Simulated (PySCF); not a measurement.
Compound: C4H3ClO.
Geometry (GFN2-xTB, Å), atoms numbered from 1 in this order:
```
atom  x, y, z in Å
C1    -1.292   -0.316    1.304
C2    -0.285    0.003    0.333
C3     0.564    0.278   -0.479
C4     1.556    0.573   -1.437
O5     2.032    1.616   -1.742
Cl6    2.088   -0.937   -2.237
H7    -1.697    0.595    1.742
H8    -2.096   -0.876    0.827
H9    -0.856   -0.931    2.091
```

PySCF closed-shell single points with density fitting, gas phase. The input was altered on purpose; the results of an altered input aren't properties of the species above.

Task: What comes out at B97-2/def2-TZVPP with: at most 98 cycles, bond C1–C2 scaled by 3.0?

Result: E = -666.4874 Eh; HOMO -5.84 eV, LUMO -4.95 eV (gap 0.89 eV), in 29 cycles. The distance C1···C2 goes from 1.436 to 4.307 Å, the nuclear repulsion from 237.37 to 322.88 Eh. Only C2 was moved, along that bond; its nearest neighbour is now C4 at 0.254 Å. The response step found this closed-shell solution unstable or close to it.

Coordinates of the altered input:
```
atom  x, y, z in Å
C1    -1.2924   -0.3161    1.3041
C2     1.7310    0.6407   -1.6096
C3     0.5639    0.2781   -0.4787
C4     1.5564    0.5734   -1.4375
O5     2.0317    1.6157   -1.7424
Cl6    2.0878   -0.9366   -2.2368
H7    -1.6969    0.5955    1.7423
H8    -2.0964   -0.8758    0.8271
H9    -0.8561   -0.9311    2.0910
```

The SCF part of the output:
```
final grid: 83904 points
cycle   1  E = -665.3690906393  dE =  9.579e+00  |g| = 2.260e+00  |ddm| = 5.888e+02
cycle   2  E = -656.5364434231  dE =  8.833e+00  |g| = 5.381e+00  |ddm| = 1.621e+02
cycle   3  E = -666.0135978963  dE = -9.477e+00  |g| = 1.262e+00  |ddm| = 3.032e+01
cycle   4  E = -665.7535237158  dE =  2.601e-01  |g| = 1.330e+00  |ddm| = 1.723e+01
cycle   5  E = -666.1985327121  dE = -4.450e-01  |g| = 9.011e-01  |ddm| = 8.336e+00
cycle   6  E = -666.4299476764  dE = -2.314e-01  |g| = 3.893e-01  |ddm| = 4.496e+00
cycle   7  E = -666.0884879828  dE =  3.415e-01  |g| = 8.421e-01  |ddm| = 6.529e+00
cycle   8  E = -666.4734167469  dE = -3.849e-01  |g| = 1.870e-01  |ddm| = 5.514e+00
cycle   9  E = -666.4839004333  dE = -1.048e-02  |g| = 9.359e-02  |ddm| = 1.709e+00
cycle  10  E = -666.4867743144  dE = -2.874e-03  |g| = 2.590e-02  |ddm| = 3.479e-01
... (9 lines left out)
cycle  20  E = -666.4873896107  dE = -1.765e-04  |g| = 7.488e-03  |ddm| = 3.238e-01
cycle  21  E = -666.4873973954  dE = -7.785e-06  |g| = 5.853e-03  |ddm| = 2.863e-02
cycle  22  E = -666.4874115788  dE = -1.418e-05  |g| = 2.053e-03  |ddm| = 1.203e-01
cycle  23  E = -666.4874133804  dE = -1.802e-06  |g| = 3.527e-04  |ddm| = 3.849e-02
cycle  24  E = -666.4874134268  dE = -4.637e-08  |g| = 2.442e-04  |ddm| = 6.655e-03
cycle  25  E = -666.4874134518  dE = -2.500e-08  |g| = 1.168e-04  |ddm| = 2.496e-03
cycle  26  E = -666.4874134665  dE = -1.470e-08  |g| = 4.626e-05  |ddm| = 1.420e-03
cycle  27  E = -666.4874134712  dE = -4.719e-09  |g| = 6.065e-05  |ddm| = 1.491e-03
cycle  28  E = -666.4874134758  dE = -4.613e-09  |g| = 2.256e-05  |ddm| = 7.438e-04
cycle  29  E = -666.4874134766  dE = -7.333e-10  |g| = 4.658e-06  |ddm| = 4.769e-04
converged SCF energy = -666.4874134766
```

Timing: the B97-2/def2-TZVPP indirect spin-spin coupling run behind this (9 atoms in its input) took 1.8 min of wall time on one thread of Arm Neoverse N1, with a peak memory of 0.89 GiB. The host was shared with other jobs, which can slow a run.
